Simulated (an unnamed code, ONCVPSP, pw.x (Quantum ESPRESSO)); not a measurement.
**Equation-of-state test of one ONCV potential (Ge)**

| Item | Value |
| --- | --- |
| Element | germanium |
| Generator | ONCVPSP 4.0.1.1 (patched build) |
| Type | optimised norm-conserving Vanderbilt (ONCV) |
| Functional | LDA (Perdew-Wang 92) |
| Relativity | scalar-relativistic |
| Frozen core | [Ar] 3d10 |
| Valence charge | 4 |
| Reference configuration | 4s1.5 4p2.5 |
| Partial waves | 4s: rc 1.45 bohr, ncon 4, nbas 8, qcut 4.6 1/bohr, 2 projectors, debl 3.8 Ha; 4p: rc 1.68 bohr, ncon 5, nbas 8, qcut 3.5 1/bohr, 1 projector |
| Local potential | polynomial inside 1.00 bohr (lpopt 5, dvloc0 0 Ha) |
| Core correction | polynomial model core, fcfact 0.3 |

Atomic tests: cutoffs needed: 8.9 Ha and 61 Ha (the cutoffs (Ha) at which the residual kinetic energy of the hardest occupied pseudo-wave falls to 1 and 0.1 mHa per electron); ghost test: no bound ghost flagged; GHOST(+) flagged for s at 28.8 eV, p at 34.9 eV; largest excitation error: -30 meV (all-electron minus pseudo) for 4s2 4p0, out of 4 test configurations.

Crystal test: diamond Ge in pw.x 7.5, no spin, 8³ k-points, Fermi–Dirac smearing 0.01 Ry, cutoffs 145/580 Ry. The reference is all-electron LAPW (unnamed code) with the same functional, mesh and smearing; V0 and B0 come from Birch–Murnaghan fits to the pressures at five volumes. Errors are pseudo minus all-electron; Δ is the rms difference of the E(V) curves that follow from these fits, minima aligned, over ±6 % about the mean V0. Mesh and smearing are coarse, so the numbers serve the comparison and aren't converged zero-temperature values; the lattice is a test structure that the element need not adopt.

```json
{"V (Å³/atom)": "21.111", "P all-electron (GPa)": "4.14", "P pseudo (GPa)": "-12.31"}
{"V (Å³/atom)": "21.666", "P all-electron (GPa)": "1.94", "P pseudo (GPa)": "-13.38"}
{"V (Å³/atom)": "22.222", "P all-electron (GPa)": "0.06", "P pseudo (GPa)": "-14.25"}
{"V (Å³/atom)": "22.778", "P all-electron (GPa)": "-1.56", "P pseudo (GPa)": "-14.95"}
{"V (Å³/atom)": "23.333", "P all-electron (GPa)": "-2.98", "P pseudo (GPa)": "-15.50"}
```

All-electron: a0 = 5.625 Å (V0 = 22.24 Å³/atom), B0 = 69.8 GPa.

Pseudopotential: mean pressure error (GPa): -14.40. The pressure does not cross zero within the volumes sampled, so no fit is given. This is a poor potential for the solid. The generator flags a localised state at positive energy (s at 29 eV, p at 35 eV). 

**Question.** At the middle volume, how do free energy and pressure move when the wave cutoff is lowered (ecutrho kept at four times it)?

**Answer.**

```json
{"cutoff (Ry)": "65", "shift of F (meV/atom)": "+27.8", "shift of P (GPa)": "-0.13"}
{"cutoff (Ry)": "87", "shift of F (meV/atom)": "+17.9", "shift of P (GPa)": "+0.08"}
{"cutoff (Ry)": "116", "shift of F (meV/atom)": "+7.6", "shift of P (GPa)": "-0.08"}
```

Run time: one of the runs behind this, made with ONCVPSP, took 2.7 s on one thread of Arm Neoverse V1. Command: `oncvpsp.x < Ge.dat > Ge.out`. The machine was shared, so the time is rough.
